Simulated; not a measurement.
Born–Oppenheimer molecular dynamics of C2H3NO (7 atoms, charge 0, multiplicity 1). It goes on from the last frame of an earlier run, with new velocities.

Method: UKS CAM-B3LYP-D4/STO-3G.

| Property | Result |
| --- | --- |
| ensemble | NVT, Langevin thermostat |
| time step | 0.5 fs |
| steps asked | 100 |
| set temperature | 50 K |
| friction | 0.05 /fs |
| seed | 714184 |

Frames 1 fs apart, positions in Å.

Velocities at 5.0 fs (Å/ps):

```
N 2.12 -0.20 2.57
C -4.58 -4.35 -3.16
C 0.23 2.55 -3.42
O -0.37 0.23 1.36
H 9.70 4.65 -11.73
H 26.22 4.66 13.70
H -28.35 24.81 -17.59
```

```xyz
7
Properties=species:S:1:pos:R:3 time_fs=5.0 energy_less_start_eV=-0.224 T=224
N -0.570 0.747 -0.501
C 0.633 0.234 0.360
C 0.759 -1.075 0.262
O 0.451 -2.182 -0.174
H -0.702 0.002 -1.210
H -1.435 0.654 0.084
H 1.315 0.863 0.967
7
Properties=species:S:1:pos:R:3 time_fs=6.0 energy_less_start_eV=-0.268 T=264
N -0.567 0.747 -0.498
C 0.629 0.230 0.357
C 0.759 -1.073 0.259
O 0.450 -2.182 -0.172
H -0.693 0.003 -1.226
H -1.411 0.657 0.098
H 1.283 0.888 0.946
7
Properties=species:S:1:pos:R:3 time_fs=7.0 energy_less_start_eV=-0.296 T=268
N -0.563 0.747 -0.494
C 0.624 0.228 0.354
C 0.759 -1.072 0.255
O 0.451 -2.181 -0.171
H -0.684 0.000 -1.243
H -1.397 0.658 0.116
H 1.248 0.914 0.923
7
Properties=species:S:1:pos:R:3 time_fs=8.0 energy_less_start_eV=-0.313 T=295
N -0.558 0.747 -0.490
C 0.619 0.228 0.350
C 0.757 -1.072 0.251
O 0.452 -2.179 -0.169
H -0.679 0.001 -1.256
H -1.392 0.660 0.140
H 1.212 0.941 0.899
7
Properties=species:S:1:pos:R:3 time_fs=9.0 energy_less_start_eV=-0.312 T=275
N -0.551 0.746 -0.486
C 0.613 0.227 0.346
C 0.755 -1.074 0.247
O 0.453 -2.177 -0.167
H -0.677 0.010 -1.261
H -1.395 0.662 0.164
H 1.179 0.970 0.878
7
Properties=species:S:1:pos:R:3 time_fs=10.0 energy_less_start_eV=-0.294 T=240
N -0.545 0.745 -0.481
C 0.607 0.228 0.343
C 0.752 -1.076 0.243
O 0.455 -2.176 -0.166
H -0.678 0.026 -1.258
H -1.397 0.661 0.185
H 1.155 0.998 0.862
7
Properties=species:S:1:pos:R:3 time_fs=11.0 energy_less_start_eV=-0.273 T=189
N -0.538 0.744 -0.476
C 0.602 0.228 0.339
C 0.748 -1.077 0.238
O 0.456 -2.175 -0.166
H -0.684 0.045 -1.251
H -1.393 0.660 0.195
H 1.135 1.022 0.853
7
Properties=species:S:1:pos:R:3 time_fs=12.0 energy_less_start_eV=-0.259 T=156
N -0.533 0.742 -0.470
C 0.596 0.230 0.336
C 0.744 -1.079 0.234
O 0.457 -2.176 -0.167
H -0.692 0.064 -1.245
H -1.386 0.657 0.192
H 1.121 1.040 0.847
7
Properties=species:S:1:pos:R:3 time_fs=13.0 energy_less_start_eV=-0.257 T=141
N -0.529 0.742 -0.464
C 0.592 0.233 0.333
C 0.741 -1.079 0.230
O 0.459 -2.176 -0.166
H -0.703 0.074 -1.243
H -1.377 0.654 0.175
H 1.113 1.053 0.845
7
Properties=species:S:1:pos:R:3 time_fs=14.0 energy_less_start_eV=-0.251 T=132
N -0.525 0.742 -0.456
C 0.589 0.236 0.330
C 0.737 -1.078 0.226
O 0.461 -2.178 -0.166
H -0.718 0.077 -1.249
H -1.367 0.652 0.157
H 1.110 1.058 0.843
7
Properties=species:S:1:pos:R:3 time_fs=15.0 energy_less_start_eV=-0.239 T=105
N -0.523 0.742 -0.450
C 0.587 0.239 0.327
C 0.733 -1.077 0.222
O 0.462 -2.181 -0.166
H -0.732 0.080 -1.256
H -1.363 0.653 0.145
H 1.111 1.056 0.844
7
Properties=species:S:1:pos:R:3 time_fs=16.0 energy_less_start_eV=-0.258 T=116
N -0.522 0.743 -0.445
C 0.587 0.241 0.324
C 0.728 -1.074 0.219
O 0.465 -2.184 -0.166
H -0.744 0.087 -1.261
H -1.372 0.657 0.139
H 1.116 1.044 0.849
```

Of the whole run (50 fs, mean temperature of the second half 150 K): The mean temperature of the second half is 201 % above the set value. A run of 0.05 ps of so small a system gives no equilibrium averages. Limits of this set-up: minimal basis.

The run took 7.1 min on 1 CPU thread of a shared host.
